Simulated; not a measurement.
Born–Oppenheimer molecular dynamics of BH₄NO (7 atoms, charge 0, multiplicity 1). It starts from a relaxed structure.

The calculation used an electronic-structure code, RKS BHLYP-D4/def2-mTZVP.

```yaml
ensemble: NVE (velocity Verlet)
time_step: 1 fs
steps_asked: 166
starting_velocities_drawn_for: 1000 K
masses: H 2.014 u
seed: 235105
```

First frame:

```xyz
7
Properties=species:S:1:pos:R:3
B 0.058 0.069 -0.004
O -0.012 -0.514 1.229
H -0.863 -0.424 1.645
N 1.255 0.004 -0.713
H 2.071 -0.452 -0.356
H 1.375 0.409 -1.617
H -0.880 0.626 -0.476
```

(1) What does the run give?

(2) What happens to the structure?

(3) How do temperature and energy run in time?

Answers

(1) All steps were run.

```json
{
 "steps done": "166",
 "time covered": "166 fs",
 "mean temperature over the second half": "500 K",
 "spread of the potential energy over the second half": "12.2 meV per atom",
 "mean potential energy of the second half above the start": "47.8 meV per atom"
}
```

The conserved energy stayed within 2.9 meV per atom of its start (net change 2 meV per atom), so the integration is sound. The temperature averaged 0.50 of the 1000 K drawn at the start: a run that starts near a minimum puts about half its kinetic energy into the potential. A run of 0.17 ps of so small a system gives no equilibrium averages.

(2) The same pairs are bonded in the first frame and the last. Pairs count as bonded within 1.25 times the sum of covalent radii (0.12 Å more for H–H). The details hang on the random start.

(3) 
```csv
time (fs),T (K),potential energy less start (eV),conserved less start (meV/atom)
0.0,1000,0.000,0.00
5.0,675,0.213,0.47
10.0,360,0.428,2.02
15.0,404,0.401,2.36
20.0,244,0.506,2.46
25.0,446,0.371,1.82
30.0,434,0.377,1.61
35.0,452,0.364,1.43
40.0,520,0.322,1.75
45.0,727,0.184,1.16
50.0,662,0.224,0.78
55.0,593,0.273,1.36
60.0,369,0.423,2.17
65.0,230,0.515,2.48
70.0,405,0.399,2.05
75.0,503,0.332,1.51
80.0,614,0.253,0.58
85.0,500,0.334,1.46
90.0,706,0.202,1.72
95.0,532,0.313,1.52
100.0,533,0.312,1.46
105.0,484,0.345,1.69
110.0,247,0.502,2.16
115.0,372,0.422,2.31
120.0,436,0.378,2.01
125.0,632,0.240,0.37
130.0,608,0.258,0.71
135.0,702,0.201,1.26
140.0,437,0.377,1.82
145.0,506,0.334,2.03
150.0,503,0.334,1.82
155.0,228,0.513,1.98
160.0,556,0.297,1.34
165.0,465,0.358,1.71
```

Run time: 5.2 min on 1 thread of Arm Neoverse V1, on a shared host, peak memory 0.12 GiB.
